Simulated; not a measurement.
C$_{2}$H$_{7}$N, triplet, at the geometry of the source list (a higher spin typed on purpose: for a closed-shell molecule this is an excited state), atoms displaced at random by about 0.03 Å a coordinate; HF/STO-3G, gradient.

The program was given this input:
Input:
```yaml
crystal:
  periodic: [false, false, false]
  atoms:
    - {symbol: C, position_ang: [1.18303130, 0.22285328, 0.13133279]}
    - {symbol: N, position_ang: [-0.03978802, 0.22796281, -0.66812601]}
    - {symbol: C, position_ang: [-1.22039849, -0.04534710, 0.05585003]}
    - {symbol: H, position_ang: [1.35266464, -0.73356346, 0.66421845]}
    - {symbol: H, position_ang: [1.10010328, 0.95440413, 0.93397724]}
    - {symbol: H, position_ang: [2.05779682, 0.44412881, -0.50881603]}
    - {symbol: H, position_ang: [0.07776538, -0.47774723, -1.48684558]}
    - {symbol: H, position_ang: [-1.16074732, -1.04586519, 0.61034322]}
    - {symbol: H, position_ang: [-2.04291606, -0.06163019, -0.52309584]}
    - {symbol: H, position_ang: [-1.36511075, 0.73554804, 0.83593722]}
basis:
  gaussian:
    orbitals: STO-3G
hamiltonian:
  xc: hf
magnetization: {spin_polarized: true, initial_magnetization: 2}
output: {forces: true}
```

**Question.** Write the output that the program gives for this input, abridged.

**Answer.** 
```
Functional definition: HF
308 factors; integrals over basis functions are off by at most 3.0e-5 eV
mean field evaluation 1: about -3595.5728 eV, gradient 1.2e1 eV
mean field evaluation 2: about -3595.8553 eV, gradient 1.2e1 eV
mean field evaluation 4: about -3597.7288 eV, gradient 2.0e0 eV
mean field evaluation 8: about -3597.8337 eV, gradient 9.0e-2 eV
mean field -3597.83160776 eV, -132.2178728872 hartree, gradient 1.3e-5 eV, S^2 2.011040; 0 other end points of the search recorded, 0 dependent functions left out
the calculation of the forces begins
reference -3597.83160776 eV, -132.2178728872 hartree; 14, 12 occupied and 8, 10 virtual orbitals, 308 factors
Total energy: -3597.83160776 eV, -132.2178728872 hartree
Atom 0 at     1.183031     0.222853     0.131333 Å, force     1.126541     1.540936     1.599954 eV/Å
Atom 1 at    -0.039788     0.227963    -0.668126 Å, force     0.116199     9.580804    14.539175 eV/Å
Atom 2 at    -1.220398    -0.045347     0.055850 Å, force     0.960296     0.602348     7.065890 eV/Å
Atom 3 at     1.352665    -0.733563     0.664218 Å, force    -0.576546     0.182585    -1.041081 eV/Å
Atom 4 at     1.100103     0.954404     0.933977 Å, force     0.542587     0.431784     0.096526 eV/Å
Atom 5 at     2.057797     0.444129    -0.508816 Å, force    -0.724760    -0.166179     0.349088 eV/Å
Atom 6 at     0.077765    -0.477747    -1.486846 Å, force     2.249332   -13.059718   -17.894224 eV/Å
Atom 7 at    -1.160747    -1.045865     0.610343 Å, force     0.375306     1.746834    -1.333663 eV/Å
Atom 8 at    -2.042916    -0.061630    -0.523096 Å, force    -3.626128    -0.098665    -3.168427 eV/Å
Atom 9 at    -1.365111     0.735548     0.835937 Å, force    -0.442827    -0.760729    -0.213237 eV/Å
Dipole moment:    -0.026530     0.157484     0.519309 e Å
```
